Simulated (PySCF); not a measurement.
Zinc-blende GaSb: correlation energy from several methods in one and the same small orbital space (PySCF; 2 atoms at the zone centre, 8 electrons in 58 orbitals, empty ones MP2 natural orbitals of a TZ basis, lattice constant set to 6.4007 Å). Its volume lies 16 % above that of the crystal's usual cell. It tests the methods against each other and lies far from the crystal's limit.

```csv
method,E_corr (eV per atom),share of CCSDT(Q) (%),difference (meV)
MP2,-1.6912,65.6,885
CCSD,-2.3759,92.2,201
CCSD(T),-2.4950,96.8,82
CCSDT,-2.5440,98.7,33
CCSDT(Q),-2.5766,100.0,0
```

MP2, (T) and (Q) use filled levels shifted down by the Madelung term, which in so small a cell (10.3 eV) is larger than the gap itself (9.8 eV), so these rows, and all shares and differences, hang on it. With unshifted levels CCSD(T) gives -2.6342 and CCSDT(Q) -2.6775 eV per atom.

CCSDT(Q) is the highest level reached here, not an exact value.
